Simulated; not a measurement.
Results of PBEsol-D3(BJ) (plane waves, PAW) for hcp Cd.

Numerical settings: plane-wave cutoff 520 eV, 24×24×10 k mesh (along the axes of the cell as run), Fermi–Dirac smearing 0.05 eV, scalar-relativistic PAW data made under PBE.

Response to compression and expansion:

Shape and atoms are relaxed at each volume.

```json
[
 {"V (Å³/atom)": "19.025", "P (GPa)": "2.59", "c (Å)": "5.117", "a (Å)": "2.930"},
 {"V (Å³/atom)": "19.422", "P (GPa)": "0.96", "c (Å)": "5.189", "a (Å)": "2.940"},
 {"V (Å³/atom)": "19.818", "P (GPa)": "0.00", "c (Å)": "5.368", "a (Å)": "2.920"},
 {"V (Å³/atom)": "20.214", "P (GPa)": "-1.25", "c (Å)": "5.441", "a (Å)": "2.929"},
 {"V (Å³/atom)": "20.611", "P (GPa)": "-2.37", "c (Å)": "5.508", "a (Å)": "2.940"}
]
```

Note: the series isn't one smooth branch. Between 19.818 and 19.422 Å³/atom the relaxed cell jumps to a much shorter c and a longer a, so the lattice constants and pressures shouldn't be interpolated or fitted across this step. Only one k mesh was run, so the jump may depend on the mesh and smearing.
